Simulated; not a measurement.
A run for the program: R-CAM-B3LYP/def2-TZVPPD on C3H6O (SMILES CC(C)=O). Files ending in .json are basis or fitting sets from the Basis Set Exchange.

Input:
```yaml
crystal:
  periodic: [false, false, false]
  atoms:
    - {symbol: C, position_ang: [0.47785392, -0.27660333, 5.14180017]}
    - {symbol: C, position_ang: [0.28825424, 0.02247112, 3.67150134]}
    - {symbol: C, position_ang: [0.35028577, 1.47823129, 3.26712781]}
    - {symbol: O, position_ang: [0.09688174, -0.85735026, 2.86396154]}
    - {symbol: H, position_ang: [1.46926033, 0.05265599, 5.46380681]}
    - {symbol: H, position_ang: [-0.24951239, 0.27830614, 5.73943911]}
    - {symbol: H, position_ang: [0.36990721, -1.34316267, 5.32349870]}
    - {symbol: H, position_ang: [0.25221105, 1.57434641, 2.18873937]}
    - {symbol: H, position_ang: [-0.45184249, 2.03451982, 3.75927385]}
    - {symbol: H, position_ang: [1.29207402, 1.92416623, 3.59617624]}
basis:
  gaussian:
    orbitals: def2-TZVPPD.json
hamiltonian:
  xc: {name: CAM-B3LYP}
scf: {lower_state_search: off}
```

The log:

```
WARN dft: RAYON_NUM_THREADS=2 ignored (pool sized by the plan → 2); use --threads N
Functional definition: CAM-B3LYP
these checks for a lower state are left out or cut short: stability, starts, cluster_reference, orbital_swaps, neighbouring_geometries, increment
integrals: 0.17 GiB planned
1060 factors; their error is unknown
integrals: 0.21 GiB planned
376 factors; integrals over basis functions are off by at most 3.1e-5 eV
mean field: 1.77 GiB planned
mean field evaluation 1: about -5248.8455 eV, gradient 5.9e1 eV
mean field evaluation 2: about -5248.0042 eV, gradient 6.6e1 eV
mean field evaluation 4: about -5255.6544 eV, gradient 2.0e0 eV
mean field evaluation 8: about -5255.6642 eV, gradient 1.1e-1 eV
mean field evaluation 16: about -5255.6462 eV, gradient 6.7e-5 eV
mean field -5255.64621208 eV, -193.1414358890 hartree, gradient 5.6e-6 eV, S^2 0.000000; 0 other end points of the search recorded, 0 dependent functions left out
reference -5255.64634488 eV, -193.1414407694 hartree; 16, 16 occupied and 237, 237 virtual orbitals, 1060 factors
Total energy: -5255.64634488 eV, -193.1414407694 hartree
Checks for a lower state left out: stability, starts, cluster_reference, orbital_swaps, neighbouring_geometries, increment
```

Self-consistency was reached.

Cost: around 5 core-seconds (rough).
